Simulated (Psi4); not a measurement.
# CAM-B3LYP/def2-TZVPP run of H2O2 (hydrogen peroxide)

What is the vertical ionisation energy of H2O2 (hydrogen peroxide) at CAM-B3LYP/def2-TZVPP? 

The results are computed with Psi4 1.11.

### 1 The system as given

H2O2: 4 atoms, total charge 0, spin state singlet. SMILES: `OO`. Geometry: relaxed at PBE0-D4/def2-TZVP.

Bond lengths: O1–O2 1.426 Å, O1–H3 0.965 Å, O2–H4 0.965 Å. Angles: O1–O2–H4 101.1°, O2–O1–H3 101.1°.

### 2 The energy at CAM-B3LYP/def2-TZVPP

Input file input.in:

```
memory 1600 MB

molecule molecule1 {
  0 1
  O     -0.91991868    -1.09811985     0.05782562
  O      0.09127377     1.37647651     0.39098434
  H      0.35224495    -2.11082408     0.88325799
  H      0.47639996     1.83265640    -1.33206795
  units bohr
  symmetry c1
}

set {
  basis def2-TZVPP
  puream true
  e_convergence 1e-09
  d_convergence 1e-08
  scf_type pk
  dft_radial_points 99
  dft_spherical_points 590
}

result = energy('cam-b3lyp')
```

Command:

```bash
$ psi4 -n 1 input.in input.out
```

input.out (excerpt; [...] marks lines left out):

```text
[...]
  Running in c1 symmetry.
[...]
  Nuclear repulsion =   37.283118750301384
[...]
  Multiplicity = 1
[...]
  Nalpha       = 9
  Nbeta        = 9
[...]
    Number of basis functions: 90
[...]
   @RKS iter   1:  -151.47809823153818   -4.48016e-01   5.62003e-03 DIIS/ADIIS
[...]
   @RKS iter  11:  -151.57113796284733   -5.71276e-12   4.60087e-09 DIIS
[...]
    Orbital Energies [Eh]
    ---------------------
    Doubly Occupied:
       1A    -19.261312     2A    -19.261285     3A     -1.217147
       4A     -0.980369     5A     -0.615370     6A     -0.574888
       7A     -0.503476     8A     -0.396714     9A     -0.357941
[...]
  @RKS Final Energy:  -151.57113796284733
   => Energetics <=
    Nuclear Repulsion Energy =             37.2831187503013837
    One-Electron Energy =                -282.3592754191507765
    Two-Electron Energy =                 106.6426032628051104
    DFT Exchange-Correlation Energy =     -13.1375845568030716
    Empirical Dispersion Energy =           0.0000000000000000
    VV10 Nonlocal Energy =                  0.0000000000000000
    Total Energy =                       -151.5711379628473310
[...]
 Multipole Moments:
 ------------------------------------------------------------------------------------
     Multipole            Electronic (a.u.)      Nuclear  (a.u.)        Total (a.u.)
 ------------------------------------------------------------------------------------
 L = 1.  Multiply by 2.5417464519 to convert [e a0] to [Debye]
 Dipole X            :         -0.1643255            0.7731780            0.6088525
 Dipole Y            :          0.0551994           -0.2596362           -0.2044367
 Dipole Z            :          0.0890160           -0.4187680           -0.3297520
 Magnitude           :                                                    0.7219641
[...]
```

Wall time 11 s (1 thread of AMD EPYC 7R43 (Zen 3), shared host); peak memory 0.94 GiB.

### 3 The doublet cation, same level

Input file job.py:

```python
import psi4

psi4.set_memory('1600 MB')
psi4.set_num_threads(1)
psi4.core.set_output_file('psi4.out', False)

m = psi4.geometry("""
1 2
O     -0.91991868    -1.09811985     0.05782562
O      0.09127377     1.37647651     0.39098434
H      0.35224495    -2.11082408     0.88325799
H      0.47639996     1.83265640    -1.33206795
units bohr
symmetry c1
""")

options = {'basis': 'def2-TZVPP', 'reference': 'uks', 'puream': True, 'e_convergence': 1e-09, 'd_convergence': 1e-08, 'scf_type': 'pk', 'dft_radial_points': 99, 'dft_spherical_points': 590, 'maxiter': 200}
psi4.set_options(options)

E, wfn = psi4.energy("cam-b3lyp", return_wfn=True)
psi4.oeprop(wfn, "MULLIKEN_CHARGES", "WIBERG_LOWDIN_INDICES", "QUADRUPOLE", title="CAM-B3LYP")
print(f'cam-b3lyp energy: {E:.10f} Eh')
```

Command:

```bash
$ python job.py
```

psi4.out (excerpt; [...] marks lines left out):

```text
[...]
  Running in c1 symmetry.
[...]
  Nuclear repulsion =   37.283118750301384
[...]
  Multiplicity = 2
[...]
  Nalpha       = 9
  Nbeta        = 8
[...]
    Number of basis functions: 90
[...]
   @UKS iter   1:  -151.11624040533408   -8.61579e-02   2.85870e-03 ADIIS/DIIS
[...]
   @UKS iter  12:  -151.14425901061895   -7.38964e-12   6.43734e-09 DIIS
[...]
   @S^2 Observed:                7.543420625E-01
[...]
  @UKS Final Energy:  -151.14425901061895
   => Energetics <=
    Nuclear Repulsion Energy =             37.2831187503013837
    One-Electron Energy =                -275.1534148846019434
    Two-Electron Energy =                  99.5932677037524456
    DFT Exchange-Correlation Energy =     -12.8672305800708333
    Empirical Dispersion Energy =           0.0000000000000000
    VV10 Nonlocal Energy =                  0.0000000000000000
    Total Energy =                       -151.1442590106189527
[...]
 Multipole Moments:
 ------------------------------------------------------------------------------------
     Multipole            Electronic (a.u.)      Nuclear  (a.u.)        Total (a.u.)
 ------------------------------------------------------------------------------------
 L = 1.  Multiply by 2.5417464519 to convert [e a0] to [Debye]
 Dipole X            :         -0.1180039            0.7731780            0.6551741
 Dipole Y            :          0.0396360           -0.2596362           -0.2200002
 Dipole Z            :          0.0639275           -0.4187680           -0.3548405
 Magnitude           :                                                    0.7768944
 L = 2.  Multiply by 1.3450342976 to convert [e a0^2] to [Debye ang]
 Quadrupole XX       :        -12.2578201            5.3516746           -6.9061455
 Quadrupole XY       :         -9.9321483            9.8329006           -0.0992477
[...]
  Mulliken Charges: (a.u.)
   Center  Symbol    Alpha    Beta     Spin     Total
       1     O     4.15977  3.66510  0.49466  0.17513
       2     O     4.15976  3.66510  0.49466  0.17514
       3     H     0.34024  0.33490  0.00534  0.32486
       4     H     0.34024  0.33490  0.00534  0.32486
   Total alpha =  9.00000, Total beta =  8.00000, Total charge =  1.00000
  Wiberg Bond Indices using Orthogonal Lowdin Orbitals:
  Total Bond Index:
  Irrep: 1 Size: 4 x 4
[...]
```

On the terminal:

```text
cam-b3lyp energy: -151.1442590106 Eh
```

Run time: 19 s. Hardware: 1 thread of AMD EPYC 7R43 (Zen 3), shared host; peak memory 0.94 GiB.

### 4 Results

At CAM-B3LYP/def2-TZVPP:

| quantity | value |
| --- | --- |
| singlet H2O2: total energy | -151.57114 Eh |
| singlet H2O2: dipole moment | 1.84 D |
| singlet H2O2: HOMO energy | -9.74 eV |
| singlet H2O2: LUMO energy | 1.67 eV |
| singlet H2O2: HOMO–LUMO gap | 11.41 eV |
| doublet cation: total energy | -151.14426 Eh |
| doublet cation: HOMO energy (highest over α and β) | -20.56 eV |
| doublet cation: LUMO energy (lowest over α and β) | -13.55 eV |
| doublet cation: ⟨S²⟩ | 0.754 |
| vertical ionisation energy (to the doublet cation) | 11.616 eV |

Removing an electron at fixed nuclei costs 11.62 eV (268 kcal/mol). −ε(HOMO) before ionisation, 9.74 eV, is 1.88 eV below this ionisation energy. Mulliken charges (doublet cation) run from +0.18 on O1 to +0.32 on H3; they depend strongly on the basis.
